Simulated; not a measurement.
in.yaml

```yaml
crystal:
  periodic: [false, false, false]
  atoms:
    - {symbol: F, position_ang: [0.000000, -0.250506, 2.139158]}
    - {symbol: C, position_ang: [0.000000, 0.590237, 1.148055]}
    - {symbol: Ge, position_ang: [0.000000, -0.032075, -0.749305]}
basis:
  gaussian: {orbitals: STO-3G, point_charges: [{charge: -1.00, position_ang: [2.926, -0.435, -0.092]}]}
magnetization: {spin_polarized: false, initial_magnetization: 3}
hamiltonian: {pseudopotentials: {relativity: none}}
correlation: {method: ccsdt, electrons: outside_noble_gas}
scf: {lower_state_search: light}
```

```sh
$ dft run in.yaml --threads 1 --pin off --events-out ev --progress --plain --max-ram 2393MiB
```

The program prints:

```
389 factors; integrals over basis functions are off by at most 5.6e-8 eV
mean field evaluation 1: about -59510.5444 eV, gradient 1.4e1 eV
mean field evaluation 2: about -59510.6239 eV, gradient 1.4e1 eV
mean field evaluation 4: about -59512.1504 eV, gradient 2.8e0 eV
mean field evaluation 8: about -59512.5902 eV, gradient 1.5e-1 eV
mean field evaluation 16: about -59512.3629 eV, gradient 1.9e0 eV
mean field evaluation 32: about -59511.4129 eV, gradient 2.2e0 eV
mean field evaluation 64: about -59511.1390 eV, gradient 3.5e0 eV
mean field evaluation 96: about -59508.5436 eV, gradient 1.1e0 eV
mean field -59512.59114603 eV, -2187.0473855335 hartree, gradient 7.4e-6 eV, S^2 3.750000; 4 other end points of the search recorded, 0 dependent functions left out
determinant -59512.59114603 eV, -2187.0473855335 hartree, with singles and doubles -59514.92171813 eV, -2187.1330324786 hartree
determinant -59511.52503416 eV, -2187.0082066451 hartree, with singles and doubles -59513.73119739 eV, -2187.0892816484 hartree
16 core orbitals not correlated, not the lowest: weight in the atoms' cores, before any rotation towards them, 0.688 or more for the frozen orbitals, at most 0.458 for the correlated occupied ones
reference -59512.59114603 eV, -2187.0473855335 hartree; 9, 6 occupied and 3, 6 virtual orbitals, 389 factors
second order -1.62696128 eV of doubles, -0.02563583 eV of singles
cycle   1  -1.96383487 eV  change   -3.1e-1 eV  update   8.9e-2
cycle   2  -2.25076540 eV  change   -2.9e-1 eV  update   4.6e-2
...
cycle  17  -2.49864040 eV  change   -1.2e-4 eV  update   7.5e-5
cycle  18  -2.49866475 eV  change   -2.4e-5 eV  update   4.6e-5
cycle  19  -2.49868380 eV  change   -1.9e-5 eV  update   2.4e-5
cycle  20  -2.49867943 eV  change    4.4e-6 eV  update   1.4e-5
cycle  21  -2.49866827 eV  change    1.1e-5 eV  update   8.8e-6
cycle  22  -2.49866180 eV  change    6.5e-6 eV  update   5.7e-6
cycle  23  -2.49865900 eV  change    2.8e-6 eV  update   3.5e-6
cycle  24  -2.49865916 eV  change   -1.6e-7 eV  update   3.6e-6
cycle  25  -2.49865952 eV  change   -3.6e-7 eV  update   2.9e-6
cycle  26  -2.49866069 eV  change   -1.2e-6 eV  update   1.6e-6
Total energy: -59515.08980672 eV, -2187.1392096203 hartree
```

Ran on 1 thread of Arm Neoverse V1, shared host: 1.4 s wall, 0.09 GiB peak host memory.
